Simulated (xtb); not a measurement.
# CH6B2 (SMILES BCB): GFN1-xTB

What is the vertical singlet–triplet gap of CH6B2 at GFN1-xTB? 

Program for the calculation: xtb 6.7.1 later snapshot.

11 further runs of the same task are left out: 11 set aside as unsound or not needed.

## Step 1: The system as given

CH6B2 has 9 atoms, charge 0, and is taken as a singlet. SMILES: `BCB`. Geometry: relaxed at GFN2-xTB.

Bond lengths: B1–C2 1.569 Å, C2–B3 1.569 Å, B1–H4 1.170 Å, B1–H5 1.170 Å, C2–H6 1.089 Å, C2–H7 1.089 Å, B3–H8 1.170 Å, B3–H9 1.170 Å. Some angles: B1–C2–B3 105.5°, B1–C2–H6 110.4°, B1–C2–H7 110.3°, B3–C2–H6 110.4°, B3–C2–H7 110.3°, C2–B1–H4 120.3°, C2–B1–H5 120.3°, C2–B3–H8 120.3°, C2–B3–H9 120.2°, H6–C2–H7 109.9°.

## Step 2: Energy and gradient at GFN1-xTB

Input file .CHRG:

```
0
```

Input file .UHF:

```
0
```

Input file coord:

```
$coord angs
    -0.4741700     0.6460300    -1.0012200  B
     0.6014400    -0.1679800    -0.2007700  C
    -0.0640200    -0.4951700     1.1813900  B
    -1.2570800     0.0903300    -1.6698800  H
    -0.5115000     1.8124500    -0.9203300  H
     1.5002900     0.4296700    -0.0574000  H
     0.8490400    -1.0879400    -0.7280800  H
     0.0485100     0.2455500     2.0801500  H
    -0.6925200    -1.4729400     1.3161300  H
$end
```

The run is started by

```console
xtb coord --grad --gfn 1 > run.log
```

Log:

```text
* xtb version 6.7.1
[...]
          :  # basis functions                  24          :
[...]
          :  # electrons                        16          :
[...]
          :  Hamiltonian                  GFN1-xTB          :
[...]
          :  net charge                          0          :
          :  unpaired electrons                  0          :
[...]
   *** convergence criteria satisfied after 9 iterations ***
[...]
         ::                     SUMMARY                     ::
         :::::::::::::::::::::::::::::::::::::::::::::::::::::
         :: total energy              -8.078689878864 Eh    ::
         :: gradient norm              0.019776945129 Eh/a0 ::
         :: HOMO-LUMO gap              3.997689265414 eV    ::
         ::.................................................::
         :: SCC energy                -8.196203611386 Eh    ::
         :: -> electrostatic           0.003704355474 Eh    ::
         :: repulsion energy           0.119478162392 Eh    ::
         :: dispersion energy         -0.001964429870 Eh    ::
         :: halogen bond corr.         0.000000000000 Eh    ::
         :: add. restraining           0.000000000000 Eh    ::
         :: total charge               0.000000000000 e     ::
         :::::::::::::::::::::::::::::::::::::::::::::::::::::
[...]
         8        2.0000           -0.4476129             -12.1802 (HOMO)
         9                         -0.3007005              -8.1825 (LUMO)
[...]
     #   Z sym  total        # sym  WBO       # sym  WBO       # sym  WBO
 ---------------------------------------------------------------------------
     1   5      3.142 --     2      1.029     4      0.972     5      0.972
                             3      0.135
     2   6      3.980 --     3      1.029     1      1.029     6      0.953
                             7      0.953
     3   5      3.142 --     2      1.029     9      0.972     8      0.972
                             1      0.135
     4   1      0.998 --     1      0.972
     5   1      0.998 --     1      0.972
     6   1      1.010 --     2      0.953
     7   1      1.010 --     2      0.953
     8   1      0.998 --     3      0.972
     9   1      0.998 --     3      0.972
 ---------------------------------------------------------------------------
[...]
          | TOTAL ENERGY               -8.078689878864 Eh   |
          | GRADIENT NORM               0.019776945129 Eh/α |
          | HOMO-LUMO GAP               3.997689265414 eV   |
           -------------------------------------------------
[...]
```

Standard error:

```text
normal termination of xtb
```

It took 0.022 s on 1 thread of Arm Neoverse V2, shared host.

## Step 3: The triplet, same level

Input file in.coord:

```
$coord angs
    -0.4741700     0.6460300    -1.0012200  B
     0.6014400    -0.1679800    -0.2007700  C
    -0.0640200    -0.4951700     1.1813900  B
    -1.2570800     0.0903300    -1.6698800  H
    -0.5115000     1.8124500    -0.9203300  H
     1.5002900     0.4296700    -0.0574000  H
     0.8490400    -1.0879400    -0.7280800  H
     0.0485100     0.2455500     2.0801500  H
    -0.6925200    -1.4729400     1.3161300  H
$end
```

The run is started by

```console
xtb in.coord --grad -u 2 --gfn1 --json | tee in.out
```

Log:

```text
* xtb version 6.7.1
[...]
[WARNING] Please study the warnings concerning your input carefully
-1- prog_main_parseArguments: The use of '--gfn1' is discouraged, please use '--gfn 1' next time
########################################################################
[...]
          :  # basis functions                  24          :
[...]
          :  # electrons                        16          :
[...]
          :  Hamiltonian                  GFN1-xTB          :
[...]
          :  net charge                          0          :
          :  unpaired electrons                  2          :
[...]
   *** convergence criteria satisfied after 14 iterations ***
[...]
         ::                     SUMMARY                     ::
         :::::::::::::::::::::::::::::::::::::::::::::::::::::
         :: total energy              -7.925173192231 Eh    ::
         :: gradient norm              0.043018516572 Eh/a0 ::
         :: HOMO-LUMO gap              1.712130541466 eV    ::
         ::.................................................::
         :: SCC energy                -8.042686924753 Eh    ::
         :: -> electrostatic           0.000521348958 Eh    ::
         :: repulsion energy           0.119478162392 Eh    ::
         :: dispersion energy         -0.001964429870 Eh    ::
         :: halogen bond corr.         0.000000000000 Eh    ::
         :: add. restraining           0.000000000000 Eh    ::
         :: total charge               0.000000000000 e     ::
         :::::::::::::::::::::::::::::::::::::::::::::::::::::
[...]
         9        1.0000           -0.2833321              -7.7099 (HOMO)
        10                         -0.2204124              -5.9977 (LUMO)
[...]
     #   Z sym  total        # sym  WBO       # sym  WBO       # sym  WBO
 ---------------------------------------------------------------------------
     1   5      3.258 --     2      0.971     4      0.827     5      0.826
                             3      0.529
     2   6      3.797 --     1      0.971     3      0.971     7      0.902
                             6      0.901
     3   5      3.258 --     2      0.971     8      0.827     9      0.826
                             1      0.529
     4   1      0.937 --     1      0.827
     5   1      0.936 --     1      0.826
     6   1      0.989 --     2      0.901
     7   1      0.989 --     2      0.902
     8   1      0.937 --     3      0.827
     9   1      0.937 --     3      0.826
 ---------------------------------------------------------------------------
[...]
          | TOTAL ENERGY               -7.925173192231 Eh   |
          | GRADIENT NORM               0.043018516572 Eh/α |
          | HOMO-LUMO GAP               1.712130541466 eV   |
           -------------------------------------------------
[...]
```

Standard error:

```text
normal termination of xtb
```

It took 0.022 s on 1 thread of Arm Neoverse V2, shared host.

## Step 4: Summary of results

Level: GFN1-xTB.

| quantity | value |
| --- | --- |
| singlet: total energy | -8.07869 Eh |
| singlet: dipole moment | 0.70 D |
| singlet: HOMO energy | -12.18 eV |
| singlet: LUMO energy | -8.18 eV |
| singlet: HOMO–LUMO gap | 4.00 eV |
| singlet: dispersion energy | -5.16 kJ/mol |
| singlet: largest force on an atom | 0.478 eV/Å |
| triplet: total energy | -7.92517 Eh |
| triplet: dipole moment | 0.64 D |
| triplet: HOMO energy (partly filled) | -7.71 eV |
| triplet: LUMO energy | -6.00 eV |
| triplet: dispersion energy | -5.16 kJ/mol |
| triplet: largest force on an atom | 1.308 eV/Å |
| vertical energy of the triplet above the singlet | 4.177 eV |

**Reading.** The method runs without spin polarisation, so open shells lack the exchange term that lowers high spin: such gaps come out too high and can have the wrong sign. The largest force (singlet) is 0.48 eV/Å: the shape isn't a stationary point for this species at this level. At this shape the triplet lies 4.18 eV (403 kJ/mol) above the singlet. Mulliken charges (triplet) run from -0.13 on C2 to +0.06 on H6.
